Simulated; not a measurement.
Input: A basis named .json is the Basis Set Exchange file of that set.

Input:
```yaml
crystal:
  periodic: [false, false, false]
  atoms:
    - {symbol: Si, position_ang: [0.13481390, -0.00182868, 0.00000152]}
    - {symbol: H, position_ang: [-0.95884006, -1.10354087, 0.01036727]}
    - {symbol: H, position_ang: [-0.92855461, 1.12914243, -0.01038861]}
basis:
  gaussian:
    orbitals: def2-QZVPP.json
    fitting: {mean_field: def2-universal-jkfit, correlation: def2-QZVPP-RIFIT.json}
total_charge: -1
magnetization: {spin_polarized: true, initial_magnetization: 1}
correlation: {method: mp2, electrons: outside_noble_gas}
```

Task: Which total energy does the run end on?

Result: -290.18694 Eh (RI-MP2/def2-QZVPP). The basis has 130 functions.
